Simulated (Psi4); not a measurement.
# C3H8O2 (2-methoxyethanol) at wB97M-V/def2-SVP

Aim: the energy change on altering one bond length of C3H8O2 (2-methoxyethanol) at wB97M-V/def2-SVP, from 2 runs. 

Program for the calculation: Psi4 1.11.

1 further run of the same task is left out (set aside as unsound or not needed).

**1. The system as given**

C3H8O2: 13 atoms, total charge 0, spin state singlet. SMILES: `COCCO`. Geometry: relaxed at PBE0-D4/def2-TZVP. This is a higher conformer, about 14 kJ/mol above the lowest found by a separate search.

Bond lengths: C1–O2 1.400 Å, O2–C3 1.400 Å, C3–C4 1.514 Å, C4–O5 1.410 Å, C1–H6 1.090 Å, C1–H7 1.099 Å, C1–H8 1.099 Å, C3–H9 1.104 Å, C3–H10 1.100 Å, C4–H11 1.097 Å, C4–H12 1.092 Å, O5–H13 0.960 Å. Some angles: C1–O2–C3 112.6°, O2–C3–C4 108.4°, C3–C4–O5 111.7°, O2–C1–H6 107.6°, O2–C1–H7 111.5°, O2–C1–H8 111.5°, O2–C3–H9 110.5°, O2–C3–H10 111.2°, C4–C3–H9 109.9°, C4–C3–H10 109.6°.

**2. The energy at wB97M-V/def2-SVP**

The input, run.py:

```python
import numpy as np
from ase.calculators.psi4 import Psi4
from ase import Atoms

mol = Atoms(['C', 'O', 'C', 'C', 'O', 'H', 'H', 'H', 'H', 'H', 'H', 'H', 'H'], positions=[
    [1.500200, 1.121600, 0.970800],
    [0.162300, 0.848100, 0.662000],
    [0.024000, -0.208700, -0.245700],
    [-1.449900, -0.403900, -0.532700],
    [-1.668200, -1.449700, -1.452500],
    [1.513200, 1.951300, 1.677800],
    [1.992500, 0.253600, 1.431600],
    [2.070300, 1.406800, 0.075800],
    [0.451300, -1.136400, 0.173800],
    [0.558800, 0.001400, -1.184200],
    [-1.986600, -0.567200, 0.410500],
    [-1.854700, 0.501700, -0.988300],
    [-1.427800, -2.279900, -1.033700],
])
calc = Psi4(atoms=mol, method='wb97m-v', basis='def2-SVP', memory='1600MB', num_threads=1, charge=0, multiplicity=1, label='c3h8o2', reference='rks')
calc.psi4.set_options({'puream': True, 'e_convergence': 1e-09, 'd_convergence': 1e-08, 'scf_type': 'pk', 'dft_radial_points': 99, 'dft_spherical_points': 590})
mol.calc = calc

print(f'energy: {mol.get_potential_energy():.6f} eV')
```

On the command line:

```
$ python run.py
```

c3h8o2.dat:

```text
[...]
  Running in c1 symmetry.
[...]
  Nuclear repulsion =  189.566255657449375
[...]
  Multiplicity = 1
[...]
  Nalpha       = 21
  Nbeta        = 21
[...]
    Number of basis functions: 110
[...]
   @RKS iter   1:  -269.05252797907031   -4.60525e-01   5.33952e-03 ADIIS/DIIS
[...]
   @RKS iter  12:  -269.22346572312756   -4.32010e-12   4.64910e-09 DIIS
[...]
    Orbital Energies [Eh]
    ---------------------
    Doubly Occupied:
       1A    -19.342452     2A    -19.334201     3A    -10.400874
       4A    -10.399193     5A    -10.395921     6A     -1.159475
       7A     -1.132970     8A     -0.868445     9A     -0.778851
      10A     -0.724191    11A     -0.626194    12A     -0.600383
      13A     -0.588661    14A     -0.559701    15A     -0.530098
      16A     -0.500660    17A     -0.480374    18A     -0.429601
      19A     -0.420708    20A     -0.374808    21A     -0.361609
[...]
  @RKS Final Energy:  -269.22346572312756
   => Energetics <=
    Nuclear Repulsion Energy =            189.5662556574493749
    One-Electron Energy =                -741.6097637370727398
    Two-Electron Energy =                 308.3044477996014052
    DFT Exchange-Correlation Energy =     -25.6498301517959568
    Empirical Dispersion Energy =           0.0000000000000000
    VV10 Nonlocal Energy =                  0.1654247086904202
    Total Energy =                       -269.2234657231275605
[...]
 Multipole Moments:
 ------------------------------------------------------------------------------------
     Multipole            Electronic (a.u.)      Nuclear  (a.u.)        Total (a.u.)
 ------------------------------------------------------------------------------------
 L = 1.  Multiply by 2.5417464519 to convert [e a0] to [Debye]
 Dipole X            :         -2.7666885            3.3866269            0.6199384
 Dipole Y            :         -0.7757210            0.4541565           -0.3215645
 Dipole Z            :         -1.0871117            1.4887119            0.4016002
 Magnitude           :                                                    0.8056116
[...]
```

The script printed:

```text
energy: -7325.943653 eV
```

Run time: 5.1 min. Hardware: 1 thread of Intel Xeon Platinum 8488C (Sapphire Rapids), shared host; peak memory 0.74 GiB.

**3. The distorted shape, same level**

The input, input.json:

```json
{
 "schema_name": "qcschema_input",
 "schema_version": 1,
 "molecule": {
  "schema_name": "qcschema_molecule",
  "schema_version": 2,
  "symbols": ["C", "O", "C", "C", "O", "H", "H", "H", "H", "H", "H", "H", "H"],
  "geometry": [2.96563602, 3.11800275, 2.69215864, 0.43737144, 2.60116266, 2.10861121, 0.04535343, -0.39438584, -0.46430571, -2.73991391, -0.76326038, -1.00665711, -3.15244112, -2.73953596, -2.7448272, 2.99020246, 4.68590852, 4.02819501, 3.8959482, 1.47772048, 3.56294444, 4.04296889, 3.65695264, 1.00085376, 0.8528334, -2.14748477, 0.3284344, 1.05597896, 0.00264562, -2.23781368, -3.75412992, -1.07185266, 0.77573257, -3.50487504, 0.9480756, -1.86761633, -2.69815096, -4.30838659, -1.9534099],
  "molecular_charge": 0,
  "molecular_multiplicity": 1,
  "fix_symmetry": "c1"
 },
 "driver": "energy",
 "model": {
  "method": "wb97m-v",
  "basis": "def2-SVP"
 },
 "keywords": {
  "puream": true,
  "e_convergence": 1e-09,
  "d_convergence": 1e-08,
  "scf_type": "pk",
  "dft_radial_points": 99,
  "dft_spherical_points": 590
 }
}
```

On the command line:

```
$ psi4 --qcschema input.json -n 1 --memory 1600MB
```

stdout:

```text
[...]
  Running in c1 symmetry.
[...]
  Nuclear repulsion =  173.488853217172931
[...]
  Multiplicity = 1
[...]
  Nalpha       = 21
  Nbeta        = 21
[...]
    Number of basis functions: 110
[...]
   @RKS iter   1:  -268.93487763786089   -1.02421e+00   5.48113e-03 DIIS/ADIIS
[...]
   @RKS iter  13:  -269.11497908515292   -7.84439e-12   8.67776e-09 DIIS
[...]
    Orbital Energies [Eh]
    ---------------------
    Doubly Occupied:
       1A    -19.355633     2A    -19.332134     3A    -10.436361
       4A    -10.415556     5A    -10.381628     6A     -1.153843
       7A     -1.062431     8A     -0.872159     9A     -0.747768
      10A     -0.737846    11A     -0.632312    12A     -0.576805
      13A     -0.548172    14A     -0.527220    15A     -0.523419
      16A     -0.505005    17A     -0.489223    18A     -0.442002
      19A     -0.400638    20A     -0.360230    21A     -0.340749
[...]
  @RKS Final Energy:  -269.11497908515292
   => Energetics <=
    Nuclear Repulsion Energy =            173.4888532171729310
    One-Electron Energy =                -709.6619802664054077
    Two-Electron Energy =                 292.3923993206918794
    DFT Exchange-Correlation Energy =     -25.5015730733093129
    Empirical Dispersion Energy =           0.0000000000000000
    VV10 Nonlocal Energy =                  0.1673217166968937
    Total Energy =                       -269.1149790851529815
[...]
 Multipole Moments:
 ------------------------------------------------------------------------------------
     Multipole            Electronic (a.u.)      Nuclear  (a.u.)        Total (a.u.)
 ------------------------------------------------------------------------------------
 L = 1.  Multiply by 2.5417464519 to convert [e a0] to [Debye]
 Dipole X            :         -2.9327665            3.3696499            0.4368834
 Dipole Y            :         -1.1442916            0.3244288           -0.8198628
 Dipole Z            :         -1.3947853            1.3772871           -0.0174982
 Magnitude           :                                                    0.9291653
[...]
```

The result, in JSON:

```text
{
 "driver": "energy",
 "model": {
  "method": "wb97m-v",
  "basis": "def2-SVP"
 },
 "success": true,
 "return_result": -269.1149790851529,
 "properties": {
  "calcinfo_nbasis": 110,
  "calcinfo_nmo": 110,
  "calcinfo_nalpha": 21,
  "calcinfo_nbeta": 21,
  "calcinfo_natom": 13,
  "nuclear_repulsion_energy": 173.48885321717293,
  "return_energy": -269.1149790851529,
  "scf_one_electron_energy": -709.6619802664054,
  "scf_two_electron_energy": 292.3923993206919,
  "scf_vv10_energy": 0.16732171669689372,
  "scf_xc_energy": -25.501573073309313,
  "scf_dipole_moment": [0.43688339528523157, -0.8198627591290544, -0.017498211666271413],
  "scf_total_energy": -269.1149790851529,
  "scf_iterations": 13
 }
}
```

It took 5.3 min on 1 thread of Intel Xeon Platinum 8488C (Sapphire Rapids), shared host; peak memory 0.74 GiB.

**4. Outcome**

Level: wB97M-V/def2-SVP.

```
                                                         quantity          value
                                        first shape: total energy  -269.22347 Eh
                                       first shape: dipole moment         2.05 D
                                         first shape: HOMO energy       -9.84 eV
                                         first shape: LUMO energy        3.34 eV
                                       first shape: HOMO–LUMO gap       13.18 eV
                                    distorted shape: total energy  -269.11498 Eh
                                   distorted shape: dipole moment         2.36 D
                                     distorted shape: HOMO energy       -9.27 eV
                                     distorted shape: LUMO energy        0.22 eV
                                   distorted shape: HOMO–LUMO gap        9.49 eV
energy change with the O2–C3 bond stretched from 1.400 to 2.100 Å       2.952 eV
```

With the O2–C3 bond stretched from 1.400 to 2.100 Å the energy rises by 2.95 eV (285 kJ/mol). The first shape isn't relaxed at this level, so the change isn't measured from a minimum.
